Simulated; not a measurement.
Molecule: ammonia, NH3, net charge 0, singlet state. SMILES: N

Atoms: N1, H2, H3, H4. Bonds: N1-H2, N1-H3, N1-H4.

Optimised bond lengths (Å) and angles (degrees) at several levels: PBE/def2-TZVP with the program; r2SCAN/def2-TZVP with the program; MP2/def2-TZVP with the program.

| coordinate | PBE/def2-TZVP | r2SCAN/def2-TZVP | MP2/def2-TZVP |
|---|---|---|---|
| N1-H2 | 1.022 | 1.014 | ___ |
| H2-N1-H3 | 106.3 | 106.6 | ___ |

Q: What belongs in the gaps?

A: 
- N1-H2, MP2/def2-TZVP: 1.013
- H2-N1-H3, MP2/def2-TZVP: 107.1
